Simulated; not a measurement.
Born–Oppenheimer molecular dynamics of CH₄NSi (7 atoms, charge 0, multiplicity 2). It starts from a relaxed structure.

Level of theory: UKS PBE0-D4/def2-SVP.

```yaml
ensemble: NVE (velocity Verlet)
time_step: 0.5 fs
steps_asked: 150
starting_velocities_drawn_for: 200 K
seed: 655520
```

First frame:

```xyz
7
Properties=species:S:1:pos:R:3
C -0.630 0.016 -0.724
N -1.111 -0.374 0.548
Si 0.586 0.079 0.702
H -0.184 -0.764 -1.380
H -1.214 0.748 -1.303
H 1.675 -0.916 0.545
H 0.879 1.211 1.612
```

(1) What does the run give?

(2) What happens to the structure?

(3) How do temperature and energy run in time?

Answers

(1) The run went to its last step.

```json
{
  "steps done": "150",
  "time covered": "75 fs",
  "mean temperature over the second half": "99 K",
  "spread of the potential energy over the second half": "2.2 meV per atom",
  "mean potential energy of the second half above the start": "9.4 meV per atom"
}
```

The conserved energy stayed within 0.059 meV per atom of its start (net change 0.035 meV per atom), so the integration is sound. The temperature averaged 0.49 of the 200 K drawn at the start: a run that starts near a minimum puts about half its kinetic energy into the potential. A run of 0.075 ps of so small a system gives no equilibrium averages.

(2) The same pairs are bonded in the first frame and the last. Pairs count as bonded within 1.25 times the sum of covalent radii (0.12 Å more for H–H). Another seed would give other details.

(3) 
```csv
time (fs),T (K),potential energy less start (eV),conserved less start (meV/atom)
0.0,200,0.000,0.00
3.5,114,0.056,0.05
7.0,78,0.079,0.03
10.5,53,0.095,0.05
14.0,97,0.067,0.02
17.5,86,0.074,0.04
21.0,108,0.060,0.03
24.5,103,0.063,0.04
28.0,104,0.063,0.03
31.5,110,0.058,0.04
35.0,119,0.053,0.03
38.5,102,0.063,0.02
42.0,56,0.093,0.05
45.5,91,0.071,0.03
49.0,87,0.073,0.04
52.5,114,0.056,0.02
56.0,109,0.059,0.05
59.5,157,0.028,0.01
63.0,100,0.065,0.05
66.5,109,0.059,0.02
70.0,69,0.085,0.05
73.5,93,0.069,0.02
```

Time of the run: 17 min on 1 thread of AMD EPYC (Zen 3), on a shared host, peak memory 0.16 GiB.
